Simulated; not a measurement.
A made-up structure of C₂HCl₂ (charge -1), singlet:

Cl1  (-1.808, 0.942, 1.359)
C2  (-1.068, 0.170, -0.409)
C3  (0.366, -0.153, -0.155)
Cl4  (1.455, -0.931, -1.636)
H5  (1.054, -0.028, 0.841)
(Å)

It is relaxed with PBE-D4/def2-SVPD and then PBE0-D4/def2-TZVPD. Atoms count as bonded within 1.22 times the sum of their covalent radii (H–H: 0.88 Å). The end point is not checked to be a true minimum.

Problem. Does its bonding change? (A judgement: the text doesn't fix the answer.)

Solution. Computed: No: no bond forms or breaks.

Where it ends: The first stage lowers the energy by 0.97 eV in 7 steps. It ends as C₂HCl₂ ([Cl][C][CH][Cl]), total charge -1:
```xyz
5
angstrom
Cl -1.6131 0.8410 1.2147
C -0.9536 0.1518 -0.3647
C 0.3270 -0.1362 -0.1391
Cl 1.2978 -0.8314 -1.4612
H 0.9418 -0.0252 0.7503
```

Labels in which every atom is bracketed show which atoms are joined, not bond orders.

For scale, one of the runs: PBE0-D4/def2-TZVPD relaxation, 175 basis functions, launched by `dft run in.yaml --threads 2 --pin off --events-out ev --progress --plain --max-ram 4352MiB`. The run took about 25 s on 2 CPU threads of an Arm Neoverse V2 (shared host).
